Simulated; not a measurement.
## Nudged elastic band run: CH7BS

Input file:

```yaml
crystal:
  periodic: [false, false, false]
  atoms:
    - { symbol: B, position_ang: [-0.067996, -0.203992, 0.408738] }
    - { symbol: C, position_ang: [0.163258, 0.374576, 1.880656] }
    - { symbol: H, position_ang: [-0.655466, 0.159751, 2.589892] }
    - { symbol: H, position_ang: [1.114136, 0.067629, 2.34942] }
    - { symbol: H, position_ang: [0.205791, 1.476126, 1.788509] }
    - { symbol: H, position_ang: [0.870539, -0.146239, -0.366733] }
    - { symbol: H, position_ang: [-1.162506, -0.048641, -0.097946] }
    - { symbol: S, position_ang: [-0.031171, -2.364746, 0.632] }
    - { symbol: H, position_ang: [-0.49911, -2.733489, -0.583681] }
    - { symbol: H, position_ang: [-1.215177, -2.621874, 1.240645] }
basis:
  gaussian: { orbitals: def2-SVP }
hamiltonian:
  xc: b3lyp
neb:
  order_check: false
  images: 7
  f_tol: 0.03
  max_iterations: 55
  final_atoms:
    - { symbol: B, position_ang: [-0.1210343, -1.05218251, -1.64075669] }
    - { symbol: C, position_ang: [0.05531931, 0.24892409, 3.23337093] }
    - { symbol: H, position_ang: [-0.86884025, 0.01279719, 3.78125241] }
    - { symbol: H, position_ang: [0.91918265, 0.1121587, 3.8994602] }
    - { symbol: H, position_ang: [0.02088553, 1.29350656, 2.88943437] }
    - { symbol: H, position_ang: [0.89111333, -0.60390082, -2.1112894] }
    - { symbol: H, position_ang: [-1.21134719, -0.6477397, -1.9421842] }
    - { symbol: S, position_ang: [0.09226247, -2.37029723, -0.46566733] }
    - { symbol: H, position_ang: [-1.20666888, -2.61390187, -0.16765844] }
    - { symbol: H, position_ang: [0.15142533, -0.42026341, 2.36553816] }
  initial_path:
    images:
      - { positions_ang: [[-0.067996, -0.203992, 0.408738], [0.163258, 0.374576, 1.880656], [-0.655466, 0.159751, 2.589892], [1.114136, 0.067629, 2.34942], [0.205791, 1.476126, 1.788509], [0.870539, -0.146239, -0.366733], [-1.162506, -0.048641, -0.097946], [-0.031171, -2.364746, 0.632], [-0.49911, -2.733489, -0.583681], [-1.215177, -2.621874, 1.240645]] }
      - { positions_ang: [[-0.0729258, -0.16124974, 0.29984616], [0.12309067, 0.29236522, 1.89036345], [-0.7303625, 0.04113826, 2.52984496], [1.04404542, -0.09844141, 2.331594], [0.19947264, 1.380455, 1.90139106], [0.88082037, -0.1066368, -0.44283802], [-1.15743036, -0.06804999, -0.21602373], [-0.07165833, -2.29279407, 0.66216844], [-0.56063126, -2.78007588, -0.49259925], [-0.93212285, -2.24760959, 1.37775295]] }
      - { positions_ang: [[-0.0778556, -0.11850748, 0.19095432], [0.08292334, 0.21015443, 1.9000709], [-0.80525901, -0.07747448, 2.46979791], [0.97395483, -0.26451181, 2.31376799], [0.19315429, 1.284784, 2.01427312], [0.89110175, -0.0670346, -0.51894305], [-1.15235472, -0.08745898, -0.33410147], [-0.11214566, -2.22084213, 0.69233687], [-0.62215251, -2.82666275, -0.4015175], [-0.64906871, -1.87334518, 1.5148609]] }
      - { positions_ang: [[-0.08278541, -0.07576522, 0.08206248], [0.042756, 0.12794365, 1.90977835], [-0.88015551, -0.19608722, 2.40975087], [0.90386425, -0.43058222, 2.29594199], [0.18683593, 1.18911299, 2.12715518], [0.90138312, -0.02743241, -0.59504807], [-1.14727907, -0.10686798, -0.4521792], [-0.15263299, -2.1488902, 0.72250531], [-0.68367377, -2.87324963, -0.31043576], [-0.36601456, -1.49908077, 1.65196885]] }
      - { positions_ang: [[-0.08771521, -0.03302296, -0.02682936], [0.00258867, 0.04573286, 1.9194858], [-0.95505202, -0.31469995, 2.34970382], [0.83377367, -0.59665263, 2.27811599], [0.18051758, 1.09344199, 2.24003724], [0.9116645, 0.01216979, -0.6711531], [-1.14220343, -0.12627697, -0.57025694], [-0.19312032, -2.07693827, 0.75267375], [-0.74519503, -2.91983651, -0.21935401], [-0.08296041, -1.12481637, 1.7890768]] }
      - { positions_ang: [[-0.09604498, -0.28781285, -0.4303112], [0.01577133, 0.09653067, 2.24795708], [-0.93349907, -0.23282567, 2.70759097], [0.85512591, -0.41944979, 2.68345204], [0.14060957, 1.14345813, 2.40238653], [0.9065267, -0.14184786, -1.03118717], [-1.15948937, -0.25664265, -0.91323875], [-0.12177462, -2.15027801, 0.44808848], [-0.86056349, -2.84335285, -0.20643012], [-0.02436398, -0.94867813, 1.93319214]] }
      - { positions_ang: [[-0.10437475, -0.54260274, -0.83379303], [0.02895399, 0.14732847, 2.57642837], [-0.91194613, -0.15095138, 3.06547812], [0.87647816, -0.24224696, 3.08878809], [0.10070156, 1.19347428, 2.56473581], [0.90138891, -0.29586551, -1.39122125], [-1.17677531, -0.38700833, -1.25622057], [-0.05042892, -2.22361775, 0.14350321], [-0.97593195, -2.76686919, -0.19350623], [0.03423246, -0.77253989, 2.07730748]] }
      - { positions_ang: [[-0.11270453, -0.79739262, -1.23727486], [0.04213665, 0.19812628, 2.90489965], [-0.89039319, -0.0690771, 3.42336526], [0.8978304, -0.06504413, 3.49412414], [0.06079354, 1.24349042, 2.72708509], [0.89625112, -0.44988317, -1.75125532], [-1.19406125, -0.51737402, -1.59920238], [0.02091677, -2.29695749, -0.16108206], [-1.09130042, -2.69038553, -0.18058234], [0.09282889, -0.59640165, 2.22142282]] }
      - { positions_ang: [[-0.1210343, -1.05218251, -1.64075669], [0.05531931, 0.24892409, 3.23337093], [-0.86884025, 0.01279719, 3.78125241], [0.91918265, 0.1121587, 3.8994602], [0.02088553, 1.29350656, 2.88943437], [0.89111333, -0.60390082, -2.1112894], [-1.21134719, -0.6477397, -1.9421842], [0.09226247, -2.37029723, -0.46566733], [-1.20666888, -2.61390187, -0.16765844], [0.15142533, -0.42026341, 2.36553816]] }
```

Run as:

```bash
$ dft run input.yaml --threads 1 --pin off --max-ram 2048MiB --backend cpu --events-out ev --progress --plain --runs-dir out
```

Output, in part (warnings, iteration lines, the closing report on the highest movable image, with atoms numbered from 0):

```
NEB end point (image 0): max|allowed force component| = 1.119e-2 eV/Å (the criterion of neb.relax_end_points is 1.000e-2)
NEB end point (image 8): max|allowed force component| = 2.732e-2 eV/Å (the criterion of neb.relax_end_points is 1.000e-2)
NEB iter   1: max|band force component| = 1.512e1 eV/Å  barrier→ = 4.9268 eV  barrier← = 5.7308 eV  Δτ_max = 0.1967 Å  (224 SCF iters)
NEB iter   2: max|band force component| = 4.888e0 eV/Å  barrier→ = 3.5270 eV  barrier← = 4.3311 eV  Δτ_max = 0.2000 Å  (202 SCF iters)
NEB iter   3: max|band force component| = 2.260e0 eV/Å  barrier→ = 2.9151 eV  barrier← = 3.7191 eV  Δτ_max = 0.2000 Å  (194 SCF iters)
NEB iter   4: max|band force component| = 2.116e0 eV/Å  barrier→ = 1.8917 eV  barrier← = 2.6957 eV  Δτ_max = 0.2000 Å  (195 SCF iters)
NEB iter   5: max|band force component| = 1.830e0 eV/Å  barrier→ = 0.9571 eV  barrier← = 1.7611 eV  Δτ_max = 0.2000 Å  (191 SCF iters)
NEB iter   6: max|band force component| = 2.283e0 eV/Å  barrier→ = 1.1203 eV  barrier← = 1.9244 eV  Δτ_max = 0.1024 Å  (190 SCF iters)
NEB iter   7: max|band force component| = 1.738e0 eV/Å  barrier→ = 1.3323 eV  barrier← = 2.1363 eV  Δτ_max = 0.0999 Å  (194 SCF iters)
NEB iter   8: max|band force component| = 1.628e0 eV/Å  barrier→ = 1.5915 eV  barrier← = 2.3955 eV  Δτ_max = 0.0998 Å  (195 SCF iters)
NEB iter   9: max|band force component| = 1.048e0 eV/Å  barrier→ = 1.3770 eV  barrier← = 2.1810 eV  Δτ_max = 0.2000 Å  (183 SCF iters)
NEB iter  10: max|band force component| = 6.639e-1 eV/Å  barrier→ = 0.8851 eV  barrier← = 1.6892 eV  Δτ_max = 0.1999 Å  (192 SCF iters)
NEB iter  11: max|band force component| = 5.195e-1 eV/Å  barrier→ = 0.9382 eV  barrier← = 1.7422 eV  Δτ_max = 0.1396 Å  (191 SCF iters)
NEB iter  12: max|band force component| = 7.088e-1 eV/Å  barrier→ = 0.9652 eV  barrier← = 1.7693 eV  CI = image 3  Δτ_max = 0.1495 Å  (186 SCF iters)
NEB iter  13: max|band force component| = 3.452e-1 eV/Å  barrier→ = 1.0199 eV  barrier← = 1.8239 eV  CI = image 3  Δτ_max = 0.0761 Å  (194 SCF iters)
NEB iter  14: max|band force component| = 1.804e-1 eV/Å  barrier→ = 1.0009 eV  barrier← = 1.8049 eV  CI = image 3  Δτ_max = 0.0555 Å  (189 SCF iters)
NEB iter  15: max|band force component| = 9.974e-2 eV/Å  barrier→ = 0.9988 eV  barrier← = 1.8028 eV  CI = image 3  Δτ_max = 0.0283 Å  (183 SCF iters)
NEB iter  16: max|band force component| = 5.952e-2 eV/Å  barrier→ = 0.9978 eV  barrier← = 1.8018 eV  CI = image 3  Δτ_max = 0.0284 Å  (173 SCF iters)
NEB iter  17: max|band force component| = 2.948e-2 eV/Å  barrier→ = 0.9974 eV  barrier← = 1.8014 eV  CI = image 3  Δτ_max = 0.0000 Å  (343 SCF iters)
Total energy: -12657.49577509 eV, -465.1543901756 hartree
Atom 0 at    -0.009618    -0.352842     0.195720 Å, force    -0.004881     0.001567     0.002089 eV/Å
Atom 1 at    -0.057872     0.021172     1.910342 Å, force     0.012090     0.013475    -0.000197 eV/Å
Atom 2 at    -0.989569    -0.226205     2.440393 Å, force     0.000335    -0.003659     0.010331 eV/Å
Atom 3 at     0.808677    -0.235148     2.540346 Å, force    -0.004282    -0.005568     0.002374 eV/Å
Atom 4 at    -0.032384     1.111199     1.755404 Å, force    -0.006031    -0.003847    -0.009536 eV/Å
Atom 5 at     1.048596     0.021375    -0.240993 Å, force    -0.002809    -0.001628     0.005517 eV/Å
Atom 6 at    -1.052436    -0.008702    -0.295734 Å, force     0.007441    -0.002879    -0.002164 eV/Å
Atom 7 at     0.130483    -2.416526     0.067034 Å, force    -0.001382    -0.004370    -0.007977 eV/Å
Atom 8 at    -1.184775    -2.692414     0.229934 Å, force    -0.001162    -0.001660    -0.001171 eV/Å
Atom 9 at     0.061196    -1.262808     1.239055 Å, force     0.000679     0.008568     0.000734 eV/Å
Dipole moment:    -0.178218    -0.006141     0.380529 e Å
```

The run converged. Neighbouring images differ by up to 1.4 eV, so the band resolves the path poorly. A vibrational analysis at the climbing image gives one clearly imaginary mode, 1004i cm⁻¹: a first-order saddle point. The orbitals stay closed-shell, which can raise the energy where a bond breaks towards radicals; this wasn't checked here.

Final band (atoms are numbered from 1 in the order of the input):

```json
{"image": "0", "path coordinate (Å)": "0.00", "energy (eV)": "0.00", "B1–C2 (Å)": "1.60", "S8–H10 (Å)": "1.36", "C2–H10 (Å)": "3.36"}
{"image": "1", "path coordinate (Å)": "1.16", "energy (eV)": "0.04", "B1–C2 (Å)": "1.60", "S8–H10 (Å)": "1.35", "C2–H10 (Å)": "2.98"}
{"image": "2", "path coordinate (Å)": "2.32", "energy (eV)": "0.11", "B1–C2 (Å)": "1.60", "S8–H10 (Å)": "1.35", "C2–H10 (Å)": "2.50"}
{"image": "3", "path coordinate (Å)": "3.48", "energy (eV)": "1.00", "B1–C2 (Å)": "1.76", "S8–H10 (Å)": "1.65", "C2–H10 (Å)": "1.45"}
{"image": "4", "path coordinate (Å)": "4.56", "energy (eV)": "-0.36", "B1–C2 (Å)": "2.60", "S8–H10 (Å)": "2.42", "C2–H10 (Å)": "1.10"}
{"image": "5", "path coordinate (Å)": "5.64", "energy (eV)": "-0.75", "B1–C2 (Å)": "3.28", "S8–H10 (Å)": "3.02", "C2–H10 (Å)": "1.10"}
{"image": "6", "path coordinate (Å)": "6.71", "energy (eV)": "-0.79", "B1–C2 (Å)": "3.92", "S8–H10 (Å)": "3.48", "C2–H10 (Å)": "1.10"}
{"image": "7", "path coordinate (Å)": "7.79", "energy (eV)": "-0.80", "B1–C2 (Å)": "4.48", "S8–H10 (Å)": "3.46", "C2–H10 (Å)": "1.10"}
{"image": "8", "path coordinate (Å)": "8.87", "energy (eV)": "-0.80", "B1–C2 (Å)": "5.05", "S8–H10 (Å)": "3.44", "C2–H10 (Å)": "1.10"}
```

Run time: 5.9 min on 1 thread of AMD EPYC 7R43 64-Core Processor (Zen 3), on a shared host, peak memory 0.19 GiB.
